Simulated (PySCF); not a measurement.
Work out the structure from these simulated measurements.

Formula: C3H6O2.

| Quantity | Value |
| --- | --- |
| UV, strongest line | among the 8 lowest singlet transitions: S3 at 8.22 eV (151 nm, f = 0.119) [TDDFT PBE0/def2-SVPD] |
| Triplet | lowest triplet excitation (Tamm–Dancoff): 5.38 eV [TDA PBE0/def2-SVPD] |
| 1H NMR | chemical shifts (computed TMS as zero) by class: 8.10 (1 H), 4.48 (2 H), 1.33 (3 H) ppm [GIAO PBE0/pcSseg-1] |
| Couplings | largest of the computed one-bond spin–spin couplings (means over like bonds): 13C–1H +225.6, 13C–1H +153.3 (×2), 13C–1H +134.2 (×3), 17O–13C +37.9, 13C–13C +36.6, 17O–13C +29.3, 17O–13C +21.7 Hz [B3LYP/pcJ-1, spin–dipole term left out] |
| Polarisability | 44.8 au [PBE0/def2-SVPD] |
| Rotational structure | rotational constants A, B, C: 10.312, 3.772, 3.200 GHz [GFN2-xTB] |
| Dipole | 2.13 D [PBE0/def2-SVPD] |
| 13C NMR | chemical shifts (computed TMS as zero) by class: 165.7 (1 C), 62.1 (1 C), 16.8 (1 C) ppm [GIAO PBE0/pcSseg-1] |
| NMR, other nuclei | isotropic shieldings of nuclei other than C and H, by class: -102 (1 O), 115 (1 O) ppm [GIAO PBE0/pcSseg-1] |

The electronic properties come from PySCF, for the isolated species, density fitting. Levels stand in brackets. One conformer (not necessarily the lowest) at the GFN2-xTB geometry, without solvent, vibrations or thermal averaging. NMR classes are plain means over equivalent atoms (diastereotopic ones count apart unless rotation or inversion swaps them), as if these changed places fast.

Q: Propose a structure and show how it fits.

A: Numbering: `[CH3:1][CH2:2][O:3][CH:4]=[O:5]`. Its formula, C3H6O2, gives 1 degree of unsaturation: 0 rings and 1 π bond in the structure found. 3 carbons fall into 3 classes; from least to most shielded: ester carbonyl carbon [C4] (165.7 ppm), sp3 carbon bound to oxygen [C2] (62.1 ppm), methyl carbon [C1] (16.8 ppm). Hydrogen classes from least to most shielded: 1 H on an ester carbonyl carbon, C4 (8.10 ppm), 2 H on an sp3 carbon bound to oxygen, C2 (4.48 ppm, a mean of values up to 1.3 ppm apart in this geometry), 3 H on a methyl carbon, C1 (1.33 ppm, a mean of values up to 0.8 ppm apart in this geometry). The other shieldings belong to: -102 ppm, ester carbonyl oxygen [O5]; 115 ppm, ester single-bonded oxygen [O3]. The couplings run between: +225.6 Hz, ester carbonyl carbon [C4] and its hydrogen; +153.3 Hz, sp3 carbon bound to oxygen [C2] and its hydrogen (with 1 like pair); +134.2 Hz, methyl carbon [C1] and its hydrogen (with 2 like pairs); +37.9 Hz, ester single-bonded oxygen [O3] and ester carbonyl carbon [C4]; +36.6 Hz, methyl carbon [C1] and sp3 carbon bound to oxygen [C2]; +29.3 Hz, ester carbonyl oxygen [O5] and ester carbonyl carbon [C4]; +21.7 Hz, ester single-bonded oxygen [O3] and sp3 carbon bound to oxygen [C2]. The optimised geometry has point group C1 and is an asymmetric top. Structure: `CCOC=O` (ethyl formate). Computed isomers that give other values at the same levels: `COC(C)=O` (13C chemical shifts (computed TMS as zero) by class: 176.8 (1 C), 53.5 (1 C), 22.7 (1 C) ppm); `CCC(=O)O` (13C chemical shifts (computed TMS as zero) by class: 178.7 (1 C), 28.6 (1 C), 10.5 (1 C) ppm); `OC1COC1` (smallest rotational constant: 3.725 GHz; this holds for the one conformer computed). The assignments are read from this structure; whether some other isomer fits the data as well wasn't checked.

Conformer computed: `[CH3:1][CH2:2][O:3][CH:4]=[O:5]`: C1–C2–O3–C4 -85°, C2–O3–C4–O5 -1°.

Wall times with 11 atoms in the input: PBE0/pcSseg-1 NMR shielding (3 runs), 6.9 to 8.2 s each; TDDFT PBE0/def2-SVPD (2 runs), 10 to 14 s each; B3LYP/pcJ-1 indirect spin-spin coupling, 14 s. They ran on one thread (processor not recorded). The times give a sense of scale, and aren't a controlled comparison.
